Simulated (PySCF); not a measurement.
# One shape, several levels: C4H9Cl (1-chlorobutane)

Aim: a comparison of 6 runs (HF/3-21G, B2PLYP/6-31G*, B3LYP/6-31G*, TPSS/6-31G*, wB97X/6-31G*, SCS-MP2/6-31G*) of C4H9Cl (1-chlorobutane). The job is set up through a Python script.

The results are computed with PySCF 2.14.0.

1 further run of the same task is left out (set aside as unsound or not needed).

### Step 1. Starting point

C4H9Cl: 14 atoms, total charge 0, spin state singlet. SMILES: `CCCCCl`. The C1–H6 distance was set to 1.422 Å, away from the relaxed value.

Bond lengths: C1–C2 1.518 Å, C2–C3 1.519 Å, C3–C4 1.510 Å, C4–Cl5 1.790 Å, C1–H7 1.093 Å, C1–H8 1.092 Å, C2–H9 1.094 Å, C2–H10 1.096 Å, C3–H11 1.095 Å, C3–H12 1.098 Å, C4–H13 1.091 Å, C4–H14 1.089 Å. Some angles: C1–C2–C3 112.5°, C2–C3–C4 114.4°, C3–C4–Cl5 112.2°, C1–C2–H9 109.9°, C1–C2–H10 109.8°, C3–C2–H9 109.1°, C3–C2–H10 109.1°, C2–C1–H7 111.1°, C2–C1–H8 111.4°, C2–C3–H11 110.1°. A long bond or contact: C1–H6 1.422 Å.

### Step 2. A single-point energy at HF/3-21G (run 1)

Input file calc.py:

```python
from pyscf import gto, scf

molecule = gto.M(
    atom=[
    ('C', (-1.399775, 1.028971, 0.832294)),
    ('C', (-0.494475, 0.677971, -0.335006)),
    ('C', (0.677825, -0.194029, 0.080294)),
    ('C', (1.598425, -0.582029, -1.052606)),
    ('Cl', (2.447825, 0.830971, -1.749806)),
    ('H', (-1.939800, -0.138700, 1.438100)),
    ('H', (-0.851675, 1.576771, 1.603794)),
    ('H', (-2.236175, 1.654571, 0.513694)),
    ('H', (-0.113675, 1.592571, -0.798506)),
    ('H', (-1.071075, 0.158271, -1.109306)),
    ('H', (1.260125, 0.306071, 0.861294)),
    ('H', (0.302225, -1.126529, 0.521394)),
    ('H', (1.050225, -1.044129, -1.874606)),
    ('H', (2.377125, -1.266829, -0.719706)),
],
    basis='3-21g',
    spin=0,
    verbose=4,
    max_memory=1860,
)

hf = scf.RHF(molecule)
hf.conv_tol = 1e-10
hf.kernel()
if not hf.converged:
    hf = hf.newton().run(hf.mo_coeff, hf.mo_occ)

energy = hf.e_tot
print('E(%s) = %.9f' % ('HF', energy))
```

On the command line:

```console
OMP_NUM_THREADS=1 python calc.py
```

Output:

```text
PySCF version 2.14.0

[... 68 lines left out ...]
converged SCF energy = -613.106030119522
E(HF) = -613.106030120
```

Wall time 1.2 s (1 thread of Intel Xeon at 2.70GHz, shared host); peak memory 0.12 GiB.

### Step 3. A single-point energy at B2PLYP/6-31G(d) (spherical functions) (run 2)

Input file run.py:

```python
from pyscf import gto, dft, mp

mol = gto.M(
    atom='''
C   -1.399775   1.028971   0.832294
C   -0.494475   0.677971  -0.335006
C    0.677825  -0.194029   0.080294
C    1.598425  -0.582029  -1.052606
Cl   2.447825   0.830971  -1.749806
H   -1.939800  -0.138700   1.438100
H   -0.851675   1.576771   1.603794
H   -2.236175   1.654571   0.513694
H   -0.113675   1.592571  -0.798506
H   -1.071075   0.158271  -1.109306
H    1.260125   0.306071   0.861294
H    0.302225  -1.126529   0.521394
H    1.050225  -1.044129  -1.874606
H    2.377125  -1.266829  -0.719706
''',
    max_memory=1860,
    basis='6-31g*',
    verbose=3,
)

mf = dft.RKS(mol, xc='0.53*HF + 0.47*B88, 0.73*LYP')
mf.grids.level = 5
mf.conv_tol = 1e-10
mf.kernel()
if not mf.converged:
    mf = mf.newton().run(mf.mo_coeff, mf.mo_occ)

pt = mp.MP2(mf, frozen=9).run()
e_tot = mf.e_tot + 0.27 * pt.e_corr
print('PT2 part  %.8f' % (0.27 * pt.e_corr))
print('E = %.10f Eh' % e_tot)
```

On the command line:

```console
OMP_NUM_THREADS=1 python run.py
```

Output:

```text
converged SCF energy = -617.412993005468
E(RMP2) = -618.210588859659  E_corr = -0.797595854190288
E(SCS-RMP2) = -618.204619377086  E_corr = -0.79162637161727
PT2 part  -0.21535088
E = -617.6283438861 Eh
```

Run time: 35 s. Hardware: 1 thread of Intel Xeon at 2.70GHz, shared host; peak memory 0.48 GiB.

Runs 3 to 4 aren't shown in full; the table further down has their settings and results.

### Step 4. A single-point energy at wB97X/6-31G(d) (spherical functions) (run 5)

Input file input.py:

```python
from pyscf import gto, dft

mol = gto.Mole()
mol.atom = '''
C     -1.399775     1.028971     0.832294
C     -0.494475     0.677971    -0.335006
C      0.677825    -0.194029     0.080294
C      1.598425    -0.582029    -1.052606
Cl     2.447825     0.830971    -1.749806
H     -1.939800    -0.138700     1.438100
H     -0.851675     1.576771     1.603794
H     -2.236175     1.654571     0.513694
H     -0.113675     1.592571    -0.798506
H     -1.071075     0.158271    -1.109306
H      1.260125     0.306071     0.861294
H      0.302225    -1.126529     0.521394
H      1.050225    -1.044129    -1.874606
H      2.377125    -1.266829    -0.719706
'''
mol.max_memory = 1860
mol.basis = '6-31g*'
mol.charge = 0
mol.verbose = 3
mol.build()

mf = dft.RKS(mol, xc='wb97x')
mf.grids.level = 5
mf.conv_tol = 1e-10
mf.kernel()
if not mf.converged:
    mf = mf.newton().run(mf.mo_coeff, mf.mo_occ)

e_final = mf.e_tot
print('E = %.10f Eh' % e_final)
```

On the command line:

```console
OMP_NUM_THREADS=1 python input.py
```

Output:

```text
converged SCF energy = -617.951270370339
E = -617.9512703703 Eh
```

It took 46 s on 1 thread of Intel Xeon at 2.70GHz, shared host; peak memory 0.48 GiB.

### Step 5. The energy at SCS-MP2/6-31G(d) (spherical functions) (run 6)

input.py, as its differences from that of step 4:

```diff
@@ -1,5 +1,5 @@
-from pyscf import gto, dft
+from pyscf import gto, mp
 
-mol = gto.Mole()
-mol.atom = '''
+system = gto.M(
+    atom='''
 C     -1.399775     1.028971     0.832294
@@ -18,11 +18,9 @@
 H      2.377125    -1.266829    -0.719706
-'''
-mol.max_memory = 1860
-mol.basis = '6-31g*'
-mol.charge = 0
-mol.verbose = 3
-mol.build()
+''',
+    verbose=4,
+    max_memory=1860,
+    basis='6-31g*',
+)
 
-mf = dft.RKS(mol, xc='wb97x')
-mf.grids.level = 5
+mf = system.RHF()
 mf.conv_tol = 1e-10
@@ -32,3 +30,4 @@
 
-e_final = mf.e_tot
-print('E = %.10f Eh' % e_final)
+pt = mp.MP2(mf, frozen=9).run()
+etot = mf.e_tot + 1.2 * pt.e_corr_os + pt.e_corr_ss / 3
+print('Final energy', etot)
```

On the command line:

```console
OMP_NUM_THREADS=1 python input.py
```

Output:

```text
PySCF version 2.14.0

[... 68 lines left out ...]
converged SCF energy = -616.155736242077
[... 1 line left out ...]
******** <class 'pyscf.mp.mp2.RMP2'> ********
nocc = 16, nmo = 83
frozen orbitals 9
E(RMP2) = -616.808721701888  E_corr = -0.652985459811155
E(SCS-RMP2) = -616.803985118399  E_corr = -0.648248876322145
E_corr(same-spin) = -0.156154240905278
E_corr(oppo-spin) = -0.496831218905877
Final energy -616.8039851183988
```

Run time: 4.2 s. Hardware: 1 thread of Intel Xeon at 2.70GHz, shared host; peak memory 0.23 GiB.

### Step 6. The series

```
run                                 level  frozen core orbitals  integration grid  energy (Eh)  dipole moment (D) of the reference  HOMO energy (eV)  LUMO energy (eV)  wall time
  1                              HF/3-21G                     –                 –  -613.106030                                2.22            -11.54              5.72      1.2 s
  2   B2PLYP/6-31G* (spherical functions)                     9                 5  -617.628344                                1.77             -9.40              2.90       35 s
  3    B3LYP/6-31G* (spherical functions)                     –                 5  -618.010972                                1.70             -7.86              1.06       29 s
  4     TPSS/6-31G* (spherical functions)                     –                 5  -618.043997                                1.70             -6.86              0.37       56 s
  5    wB97X/6-31G* (spherical functions)                     –                 5  -617.951270                                1.79            -10.63              3.62       46 s
  6  SCS-MP2/6-31G* (spherical functions)                     9                 –  -616.803985                                1.84            -11.54              5.49      4.2 s
```

### Step 7. What came out

| quantity | value |
| --- | --- |
| run 6: total energy | -616.80399 Eh |
| run 6: dipole moment (Hartree–Fock density) | 1.84 D |
| run 6: HOMO energy (Hartree–Fock orbitals) | -11.54 eV |
| run 6: LUMO energy (Hartree–Fock orbitals) | 5.49 eV |
| run 6: HOMO–LUMO gap (Hartree–Fock orbitals) | 17.02 eV |
| run 6: correlation energy (9 core orbitals frozen) | -648.2 mEh |

What this shows: Over runs 1, 2, 3, 4, 5 the dipole moment (its size) runs from 1.70 D (TPSS/6-31G*) to 2.22 D (HF/3-21G). The two ends differ in method and basis. Over runs 1, 2, 3, 4, 5 the HOMO–LUMO gap runs from 7.23 eV (TPSS/6-31G*) to 17.26 eV (HF/3-21G). Totals of different functionals can't be ranked against each other. All runs together took 2.8 min, the longest 56 s.
